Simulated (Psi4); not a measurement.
# UBP86/aug-cc-pVTZ (density fitting, sweep point 2) run of C3H5 (cyclopropyl)

What is the energy change on altering one bond length of C3H5 (cyclopropyl) at UBP86/aug-cc-pVTZ (density fitting, sweep point 2)? 

The calculation is run with Psi4 1.11.

## 1. The molecule

The species is C3H5 (8 atoms), meant as a doublet with charge 0. SMILES: `[CH]1CC1`. Geometry: relaxed at PBE0-D4/def2-TZVP.

Bond lengths: C1–C2 1.459 Å, C1–C3 1.459 Å, C2–C3 1.523 Å, C1–H4 1.079 Å, C2–H5 1.087 Å, C2–H6 1.087 Å, C3–H7 1.087 Å, C3–H8 1.087 Å. Some angles: C1–C2–C3 58.5°, C2–C1–C3 62.9°, C1–C3–C2 58.5°, C1–C2–H5 119.2°, C1–C2–H6 118.9°, C3–C2–H5 119.0°, C3–C2–H6 116.7°, C2–C1–H4 132.7°, C3–C1–H4 132.7°, C1–C3–H7 118.9°.

## 2. A single-point energy at UBP86/aug-cc-pVTZ (density fitting, sweep point 2)

The input, c3h5.dat:

```
memory 1600 mb

molecule {
  0 2
  C     -1.74308338    -0.44843201    -0.39476379
  C      0.07067576     1.43411316     0.48074633
  C      0.83828251    -1.30617870     0.05423514
  H     -2.96781488    -0.53800503    -2.02314079
  H      0.73434757     2.86973809    -0.82958977
  H     -0.02588925     2.07397442     2.42943191
  H      1.23436910    -2.42603040     1.72909940
  H      2.03315634    -1.76727187    -1.55127618
  units bohr
  symmetry c1
}

set {
  reference            uks
  puream               true
  scf_type             df
  dft_radial_points    99
  dft_spherical_points 590
  maxiter              150
}

energy('bp86/aug-cc-pVTZ')
```

Run with:

```
$ psi4 -n 1 c3h5.dat c3h5.out
```

c3h5.out:

```text
[...]
  Running in c1 symmetry.
[...]
  Nuclear repulsion =   69.463267952563214
[...]
  Multiplicity = 2
[...]
  Nalpha       = 12
  Nbeta        = 11
[...]
    Number of basis functions: 253
[...]
   @DF-UKS iter   1:  -116.68608828136034    1.19859e-01   4.13004e-03 DIIS/ADIIS
[...]
   @DF-UKS iter   9:  -117.25307310075890   -8.56770e-08   2.60885e-07 DIIS
[...]
   @S^2 Observed:                7.530845470E-01
[...]
    Orbital Energies [Eh]
    ---------------------
    Alpha Occupied:
       1A     -9.921478     2A     -9.908647     3A     -9.908521
       4A     -0.796741     5A     -0.550851     6A     -0.528280
       7A     -0.448808     8A     -0.425376     9A     -0.331407
      10A     -0.283586    11A     -0.278774    12A     -0.183698
    Alpha Virtual:
      13A     -0.009661    14A      0.002443    15A      0.005329
      16A      0.010097    17A      0.037712    18A      0.050509
      19A      0.053127    20A      0.057660    21A      0.063946
      22A      0.073559    23A      0.078274    24A      0.081189
      25A      0.081563    26A      0.089589    27A      0.115965
[...]
  @DF-UKS Final Energy:  -117.25307310075890
   => Energetics <=
    Nuclear Repulsion Energy =             69.4632679525632142
    One-Electron Energy =                -293.5535366943840927
    Two-Electron Energy =                 124.9568682734327041
    DFT Exchange-Correlation Energy =     -18.1196726323707367
    Empirical Dispersion Energy =           0.0000000000000000
    VV10 Nonlocal Energy =                  0.0000000000000000
    Total Energy =                       -117.2530731007588969
[...]
 Multipole Moments:
 ------------------------------------------------------------------------------------
     Multipole            Electronic (a.u.)      Nuclear  (a.u.)        Total (a.u.)
 ------------------------------------------------------------------------------------
 L = 1.  Multiply by 2.5417464519 to convert [e a0] to [Debye]
 Dipole X            :         -0.8540346            1.0437109            0.1896762
 Dipole Y            :         -0.2505399            0.3248867            0.0743468
 Dipole Z            :          0.0723837           -0.2085229           -0.1361392
 Magnitude           :                                                    0.2450274
[...]
```

Wall time 77 s (1 thread of AMD EPYC 9R45 (Zen 5), shared host); peak memory 1.3 GiB.

## 3. The distorted shape at the same level

The input, job.in:

```
memory 1600 mb

molecule m {
  0 2
  C     -1.69479710    -0.76838910    -1.36918784
  C      0.11896204     1.11415607    -0.49367772
  C      0.88656879    -1.62613579    -0.92018891
  H     -2.91952860    -0.85796212    -2.99756484
  H      0.78263385     2.54978100    -1.80401382
  H     -0.02588925     2.07397442     2.42943191
  H      1.28265539    -2.74598749     0.75467536
  H      2.08144262    -2.08722896    -2.52570022
  units bohr
  symmetry c1
}

set basis aug-cc-pVTZ
set reference uks
set puream true
set scf_type df
set dft_radial_points 99
set dft_spherical_points 590
set maxiter 150

energy('bp86')
```

Run with:

```
$ psi4 job.in job.out -n 1
```

job.out:

```text
[...]
  Running in c1 symmetry.
[...]
  Nuclear repulsion =   67.874200291974176
[...]
  Multiplicity = 2
[...]
  Nalpha       = 12
  Nbeta        = 11
[...]
    Number of basis functions: 253
[...]
   @DF-UKS iter   1:  -116.48760487769334    2.11155e-01   4.36973e-03 ADIIS/DIIS
[...]
   @DF-UKS iter  10:  -117.18683774546943   -5.64050e-07   8.16286e-07 DIIS
[...]
   @S^2 Observed:                7.579001398E-01
[...]
    Orbital Energies [Eh]
    ---------------------
    Alpha Occupied:
       1A     -9.946441     2A     -9.931978     3A     -9.915866
       4A     -0.800843     5A     -0.546942     6A     -0.520652
       7A     -0.455390     8A     -0.405607     9A     -0.306889
      10A     -0.283759    11A     -0.282492    12A     -0.191980
    Alpha Virtual:
      13A     -0.052824    14A     -0.008588    15A      0.003081
      16A      0.008311    17A      0.027321    18A      0.037861
      19A      0.049788    20A      0.052784    21A      0.056122
      22A      0.064340    23A      0.074898    24A      0.077056
      25A      0.080121    26A      0.084498    27A      0.101538
[...]
  @DF-UKS Final Energy:  -117.18683774546943
   => Energetics <=
    Nuclear Repulsion Energy =             67.8742002919741765
    One-Electron Energy =                -290.2953072947889268
    Two-Electron Energy =                 123.2205431289276873
    DFT Exchange-Correlation Energy =     -17.9862738715823767
    Empirical Dispersion Energy =           0.0000000000000000
    VV10 Nonlocal Energy =                  0.0000000000000000
    Total Energy =                       -117.1868377454694325
[...]
 Multipole Moments:
 ------------------------------------------------------------------------------------
     Multipole            Electronic (a.u.)      Nuclear  (a.u.)        Total (a.u.)
 ------------------------------------------------------------------------------------
 L = 1.  Multiply by 2.5417464519 to convert [e a0] to [Debye]
 Dipole X            :         -0.8759504            1.0226979            0.1467476
 Dipole Y            :         -0.5462560            0.4641236           -0.0821324
 Dipole Z            :         -0.5855636            0.2155209           -0.3700427
 Magnitude           :                                                    0.4064631
[...]
```

Wall time 79 s (1 thread of AMD EPYC 9R45 (Zen 5), shared host); peak memory 1.3 GiB.

## 4. What came out

Level: UBP86/aug-cc-pVTZ (density fitting, sweep point 2).

```
                                                         quantity          value
                                        first shape: total energy  -117.25307 Eh
                                       first shape: dipole moment         0.62 D
                  first shape: HOMO energy (highest over α and β)       -5.00 eV
                   first shape: LUMO energy (lowest over α and β)       -2.87 eV
                                                first shape: ⟨S²⟩          0.753
                                    distorted shape: total energy  -117.18684 Eh
                                   distorted shape: dipole moment         1.03 D
              distorted shape: HOMO energy (highest over α and β)       -5.22 eV
               distorted shape: LUMO energy (lowest over α and β)       -3.37 eV
                                            distorted shape: ⟨S²⟩          0.758
energy change with the C2–H6 bond stretched from 1.087 to 1.630 Å       1.802 eV
```

**Reading.** With the C2–H6 bond stretched from 1.087 to 1.630 Å the energy rises by 1.80 eV (174 kJ/mol). The first shape isn't relaxed at this level, so the change isn't measured from a minimum.
